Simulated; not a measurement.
Input for the program: R-PBE0/def2-TZVPPD on CH4S (SMILES CS) with ghost functions, monomers drawn apart or pushed together. Files ending in .json are basis or fitting sets from the Basis Set Exchange.

Input:
```yaml
crystal:
  periodic: [false, false, false]
  atoms:
    - {symbol: C, position_ang: [1.17303642, 0.08240032, 4.06729207]}
    - {symbol: S, position_ang: [-0.63439356, -0.09990389, 3.91347417]}
    - {symbol: H, position_ang: [1.56111036, 0.80057574, 3.34703721]}
    - {symbol: H, position_ang: [1.36999794, 0.45356479, 5.07159217]}
    - {symbol: H, position_ang: [1.67580408, -0.87509550, 3.94420573]}
    - {symbol: H, position_ang: [-0.62784564, -0.59459660, 2.65221997]}
basis:
  gaussian:
    orbitals: def2-TZVPPD.json
    ghost_atoms:
      - {symbol: C, position_ang: [0.41789694, 0.39042539, 0.46302077]}
      - {symbol: N, position_ang: [-0.36244509, -0.81726267, 0.73830265]}
      - {symbol: H, position_ang: [1.42490951, 0.26215137, 0.86160730]}
      - {symbol: H, position_ang: [-0.03481555, 1.23311760, 0.98713314]}
      - {symbol: H, position_ang: [0.50299301, 0.64915419, -0.59933612]}
      - {symbol: H, position_ang: [0.06952974, -1.63557122, 0.32693966]}
      - {symbol: H, position_ang: [-1.29529510, -0.74310501, 0.35045212]}
hamiltonian:
  xc: {name: PBE0}
scf: {lower_state_search: off}
```

Task: Give the final energy of this run.

Result: -438.5383 hartree.

Task: How many basis functions does it have, and what does it roughly cost on one machine?

Result: 315 functions; around 7 core-seconds (rough).
